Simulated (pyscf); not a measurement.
Structures and frequencies: ωB97X-D3(BJ)/def2-SVP in PySCF.

**Question.** PBE/def2-TZVP puts the barrier of H₃C–N(CH₃)–Zr(OH)(OH)–OH + hydrogen (H₂) → HO–ZrH(OH)–OH + H₃C–NH–CH₃ (four-centre exchange; singlet surface; N–Zr, H–H broken, H–Zr, H–N formed) at 0.93 eV and the reaction energy at +0.75 eV, from the separated reactants. What do PBE0-D3(BJ)/def2-TZVP, M06-2X/def2-TZVP, ωB97M-D3(BJ)/def2-TZVP give on the same structures?

**Answer.** PBE0-D3(BJ): ΔE‡ = 0.91 eV, ΔE = +0.77 eV; M06-2X: ΔE‡ = 1.10 eV, ΔE = +0.87 eV; ωB97M-D3(BJ): ΔE‡ = 1.03 eV, ΔE = +0.68 eV. PBE's barrier lies among them. Its reaction energy lies among theirs. On the product side the descent ends in an adduct with a N–Zr contact, 1.09 eV under the separated species and 1.22 eV under the saddle at ωB97X-D3(BJ)/def2-TZVP. What is counted as broken (N–Zr) persists as a longer contact in the product adduct; parting that adduct is a step of its own. At the saddle there is also a short H–Zr contact that neither side keeps. H₃C–NH–CH₃ lies 0.34 eV over its isomer H₃C–CH₂–NH₂ (electronic energy, ωB97M-D3(BJ)/def2-TZVP). This is the saddle that the search found; another between the same sides may lie lower. Elements past Kr carry the def2 core potentials, without spin-orbit coupling.
